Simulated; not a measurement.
Solid ammonia, treated with HSE06 (plane waves, PAW).

Run with plane-wave cutoff 460 eV, 6×6×6 k mesh, Fermi–Dirac smearing 0.01 eV, scalar-relativistic PAW data made under PBE.

Computed at the level's own relaxed cell.

### Question
Predict the lattice parameter a and band gap.

### Answer

* **lattice parameter a**: 5.199 Å
* **band gap**: 5.83 eV (on the SCF k mesh) (direct)

Note: the cell comes from a level without a dispersion term, which matters for the spacing of layers, chains or molecules.

The computed numbers hold no vibrational or temperature effects.
